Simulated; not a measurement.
**Loss of CH3F: C4H7F → C3H4 + CH3F**

Species: C4H7F `C/C=C(/C)F`, singlet; C3H4 (propyne) `C#CC`, singlet; CH3F (fluoromethane) `CF`, singlet. 

Shapes, held fixed at every level: PBE0-D4/def2-TZVP. Programs: an electronic-structure code. The zero-point and thermal change to 298 K, harmonic and unscaled (PBE0-D4/def2-TZVP), is -10.1 kJ/mol.

```tsv
level	kind	ΔH(298 K) (kJ/mol)	less CCSD(T)/CBS estimate	core time (sum over the molecules)
PBE-D4/def2-TZVPP	GGA	+191.0	+22.8	9 s
B3LYP-D4/def2-TZVPP	global hybrid	+171.8	+3.6	13 s
BHLYP-D4/def2-TZVPP	global hybrid	+178.4	+10.2	9.4 s
PBE0-D4/def2-TZVPP	global hybrid	+197.1	+28.9	9.1 s
r2SCAN0-D4/def2-TZVPP	global hybrid	+196.0	+27.8	15 s
wB97M-V/def2-TZVPP	range-separated hybrid	+179.0	+10.8	32 s
wB97X-V/def2-TZVPP	range-separated hybrid	+186.5	+18.3	24 s
CCSD(T)/CBS estimate	coupled cluster or CI	+168.2	0.0	11 min
```

The highest level, CCSD(T)/CBS estimate, gives ΔH(298 K) = +168.2 kJ/mol; the levels span +168.2 to +197.1. The column of differences is taken from that level and isn't an error. No measured value is set beside it here. The CBS estimate extrapolates MP2 from def2-TZVPP and def2-QZVPP and adds CCSD(T) − MP2 in the triple-zeta set, cores frozen. Core time is wall time times threads, on shared x86 and Arm servers, and rough.

Time and hardware: 24 of the runs behind this (inputs of 5 to 12 atoms) took 0.55 to 74 s of wall time each (median 1.3 s), on 2 to 4 threads of Arm Neoverse V1 or Intel Xeon 6975P-C (where recorded). Some hosts were shared, and the program was a development build.
